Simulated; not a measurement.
A made-up structure of CH₃NS₂, closed shell:

N1  (0.194, -0.199, 0.118)
C2  (-0.827, 0.546, 0.567)
S3  (1.133, -1.286, 1.134)
S4  (0.480, 0.043, -1.606)
H5  (-1.082, 0.475, 1.593)
H6  (-1.380, 1.195, -0.062)
H7  (1.504, -0.819, -1.654)
(Å)

It is relaxed with PBE-D4/def2-SVP and then PBE0-D4/def2-TZVP. Atoms count as bonded within 1.22 times the sum of their covalent radii (H–H: 0.88 Å). The end point is not checked to be a true minimum.

(1) Does its bonding change? (A judgement: the text doesn't fix the answer.)

Answers

(1) The calculation gives: No: no bond forms or breaks.

Where it ends: The first stage lowers the energy by 0.21 eV in 10 steps. It ends as CH₃NS₂ ([CH2][N]([S])[SH]):
| atom | x (Å) | y (Å) | z (Å) |
| --- | --- | --- | --- |
| N1 | 0.1656 | -0.1657 | 0.1219 |
| C2 | -0.8206 | 0.5354 | 0.5759 |
| S3 | 1.1249 | -1.2282 | 0.9912 |
| S4 | 0.5069 | 0.0512 | -1.5828 |
| H5 | -1.0652 | 0.4461 | 1.6240 |
| H6 | -1.3724 | 1.1852 | -0.0907 |
| H7 | 1.4834 | -0.8686 | -1.5496 |

Labels in which every atom is bracketed show which atoms are joined, not bond orders.

For scale, one of the runs: PBE0-D4/def2-TZVP relaxation, 154 basis functions, launched by `dft run in.yaml --threads 2 --pin off --events-out ev --progress --plain --max-ram 4352MiB`. Hardware: 2 CPU threads of an AMD EPYC 7B13, shared host. Wall time about 24 s.
